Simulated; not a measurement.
**Strength of the C–H bond: C4H9O → C4H8O + H**

Species: C4H9O `[CH2]COCC`, doublet; C4H8O (ethyl vinyl ether) `C=COCC`, singlet; H atom, doublet. 

Shapes, held fixed at every level: PBE0-D4/def2-TZVP. Flexible molecules stand in one conformer, not always the lowest. Programs: an electronic-structure code. Electronic energies: no zero-point or thermal term.

```json
{"level": "HF/def2-TZVPP", "kind": "Hartree–Fock", "ΔE (kJ/mol)": "+127.7", "less CCSD(T)/CBS estimate": "+0.4"}
{"level": "r2SCAN-D4/def2-TZVPP", "kind": "meta-GGA", "ΔE (kJ/mol)": "+141.7", "less CCSD(T)/CBS estimate": "+14.4"}
{"level": "wB97M-V/def2-TZVPP", "kind": "range-separated hybrid", "ΔE (kJ/mol)": "+127.8", "less CCSD(T)/CBS estimate": "+0.5"}
{"level": "wB97X-V/def2-TZVPP", "kind": "range-separated hybrid", "ΔE (kJ/mol)": "+134.2", "less CCSD(T)/CBS estimate": "+6.9"}
{"level": "B2PLYP/def2-TZVPP", "kind": "double hybrid", "ΔE (kJ/mol)": "+124.4", "less CCSD(T)/CBS estimate": "-2.9"}
{"level": "CCSD/def2-TZVPP", "kind": "coupled cluster or CI", "ΔE (kJ/mol)": "+136.0", "less CCSD(T)/CBS estimate": "+8.7"}
{"level": "CCSD(T)/CBS estimate", "kind": "coupled cluster or CI", "ΔE (kJ/mol)": "+127.3", "less CCSD(T)/CBS estimate": "0.0"}
```

The highest level, CCSD(T)/CBS estimate, gives ΔE = +127.3 kJ/mol; the levels span +124.4 to +141.7. A fragment pairs its electrons up again, so this isn't a typical strength of such a bond. The column of differences is taken from that level and isn't an error. No measured value is set beside it here. Open shells run unrestricted unless RO is named. The CBS estimate extrapolates MP2 from def2-TZVPP and def2-QZVPP and adds CCSD(T) − MP2 in the triple-zeta set, cores frozen.

Run times: 16 of the runs behind this (inputs of 10 to 14 atoms) took 3.1 s to 3.4 min of wall time each (median 7.5 s), on 2 to 4 threads of various AMD EPYC, Arm Neoverse and Intel Xeon processors (where recorded), plus one NVIDIA H100 GPU for 5 of the runs. Some hosts and some GPUs were shared with other jobs. The program was a development build.
